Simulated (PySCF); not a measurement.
## Vertical excitation energies

Compound: C5H14P (charge +1).
SMILES: `CC(C)(C)[PH2+]C`

Method: TDDFT PBE0/def2-SVPD, vertical, gas phase, core orbitals frozen in the response in PySCF. Isolated species at its GFN2-xTB geometry, gas phase. Torsions of this conformer, `[CH3:1][PH2+:2][C:3]([CH3:4])([CH3:5])[CH3:6]`: C1–P2–C3–C4 180°.

```csv
state,E (eV),λ (nm),f,|μ| (D),"main configurations (H = HOMO, L = LUMO)"
S1,8.32,149.1,0.037,1.08,H→L (97%)
S2,8.62,143.9,0.0039,0.34,"H-1→L (78%), H→L+1 (13%)"
S3,8.62,143.8,0.0065,0.45,H-2→L (87%)
S4,8.70,142.6,0.042,1.12,"H→L+1 (81%), H-1→L (14%)"
S5,8.82,140.5,0.035,1.02,H→L+2 (92%)
S6,8.94,138.6,0.0022,0.26,H-1→L+1 (91%)
S7,8.97,138.2,0.0000,0.03,H-2→L+1 (92%)
S8,9.21,134.6,0.0075,0.46,H-1→L+2 (95%)
```

Triplets (Tamm–Dancoff): T1 7.69 eV, H→L (70%), H→L+1 (19%); T2 8.09 eV, H→L+1 (73%), H→L (20%); T3 8.29 eV, H→L+2 (91%).

The lowest singlet lies at 8.32 eV (149 nm, vacuum ultraviolet) and is of moderate strength; its leading configuration is HOMO→LUMO (97%). The strongest level in the table is S4 at 8.70 eV (143 nm, f = 0.042). S2/S3 lie within about 0.01 eV of each other. Löwdin shares by element: HOMO carbon 40% or more, phosphorus 19% (atoms not listed hold the other 42%); LUMO phosphorus 36%, hydrogen 22% or more, carbon 10% or more (atoms not listed hold the other 33%). Orbital energies (eV): HOMO-3 -14.84, HOMO-2 -14.20, HOMO-1 -14.18, HOMO -13.85, LUMO -4.29, LUMO+1 -4.00, LUMO+2 -3.70. The oscillator strengths of these states sum to 0.133; summed over the whole spectrum of an exact calculation they would give the number of electrons, 58 (Thomas–Reiche–Kuhn). Of the 8 states listed, 3 reach f = 0.01 and 1 stays under 0.0005. No computed singlet lies in the visible range (380 to 750 nm); the lowest, at 149 nm, stands 5.05 eV above its violet end (3.26 eV). Only the lowest 8 singlets were computed, as vertical energies without vibronic structure.

Run time: the TDDFT PBE0/def2-SVPD run behind this (20 atoms in its input) needed 54 s of wall time on one thread of Arm Neoverse V1, with a peak memory of 1 GiB. The host was shared with other jobs, which can slow a run.
